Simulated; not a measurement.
Input file:

```yaml
crystal:
  periodic: [false, false, false]
  atoms:
    - {symbol: Al, position_ang: [0.000000, 0.000000, 1.569200]}
    - {symbol: N, position_ang: [0.000000, 0.000000, -0.216000]}
    - {symbol: N, position_ang: [0.000000, 0.000000, -1.353200]}
basis:
  gaussian: {orbitals: "6-31G*"}
magnetization: {spin_polarized: false, initial_magnetization: 5}
correlation: {active_space: {ras: {orbitals: [4, 5, 33], electrons: 13, max_holes: 2, max_particles: 2}, fixed_orbitals: true}}
accuracy: high
```

```sh
$ dft run in.yaml --threads 1 --pin off --events-out ev --progress --plain --max-ram 2393MiB
```

The program prints:

```
887 factors; integrals over basis functions are off by at most 3.2e-9 eV
mean field evaluation 1: about -9534.6861 eV, gradient 1.5e1 eV
mean field evaluation 2: about -9534.7524 eV, gradient 1.5e1 eV
mean field evaluation 4: about -9536.4850 eV, gradient 5.7e0 eV
mean field evaluation 8: about -9536.6374 eV, gradient 4.1e-1 eV
mean field evaluation 16: about -9536.6393 eV, gradient 1.0e-6 eV
mean field evaluation 32: about -9537.4989 eV, gradient 6.2e-7 eV
mean field evaluation 64: about -9537.1592 eV, gradient 4.1e-5 eV
mean field evaluation 96: about -9536.6393 eV, gradient 2.2e-8 eV
mean field evaluation 128: about -9537.2129 eV, gradient 4.8e-1 eV
mean field evaluation 160: about -9537.4977 eV, gradient 1.1e-1 eV
mean field evaluation 192: about -9537.1592 eV, gradient 1.4e-3 eV
mean field evaluation 224: about -9536.6370 eV, gradient 4.6e-1 eV
mean field -9537.49890962 eV, -350.4966201795 hartree, gradient 2.2e-8 eV, S^2 8.750000; 15 other end points of the search recorded, 0 dependent functions left out
reference -9537.49890962 eV, -350.4966201795 hartree; 16, 11 occupied and 33, 38 virtual orbitals, 887 factors
state -9544.89637604 eV, -350.7684720564 hartree
Total energy: -9544.89637604 eV, -350.7684720564 hartree
```

Ran on 1 thread of Arm Neoverse N1, shared host: 52 s wall, 0.16 GiB peak host memory.
